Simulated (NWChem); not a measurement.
Species: trifluoromethane (CHF₃); SMILES FC(F)F

```xyz
5

F      0.8805     0.8805    -0.1272
C      0.0000     0.0000     0.3329
F      0.3223    -1.2028    -0.1272
F     -1.2028     0.3223    -0.1272
H      0.0000     0.0000     1.4360
```
Atoms are numbered in this order, from 1.

All runs: NWChem. Pople sets run with spherical d functions. Structure relaxed at the PBE0/def2-SVP level. B3LYP is NWChem's, with the RPA form of VWN correlation. Total energies compare along this basis series because the functional is fixed.

| level | basis functions | energy (Ha) | highest occupied level (eV) | orbital gap (eV) | dipole (D) |
|---|---|---|---|---|---|
| B3LYP/STO-3G | 21 | -333.3584 | -5.73 | 15.46 | 0.72 |
| B3LYP/3-21G | 38 | -336.3810 | -10.17 | 13.78 | 1.47 |
| B3LYP/6-31G* | 58 | -338.2218 | -10.50 | 13.68 | 1.35 |
| B3LYP/6-31+G* | 74 | -338.2517 | -11.20 | 11.39 | 1.65 |
| B3LYP/def2-SVP | 61 | -337.9763 | -10.76 | 12.77 | 1.46 |
| B3LYP/def2-SVPD | 97 | -338.0047 | -11.23 | 11.68 | 1.60 |
| B3LYP/def2-TZVP | 130 | -338.3932 | -11.06 | 12.56 | 1.53 |
| B3LYP/6-311++G** | 95 | -338.3484 | -11.23 | 11.07 | 1.69 |
| B3LYP/aug-cc-pVTZ | 207 | -338.3808 | -11.13 | 10.88 | 1.56 |
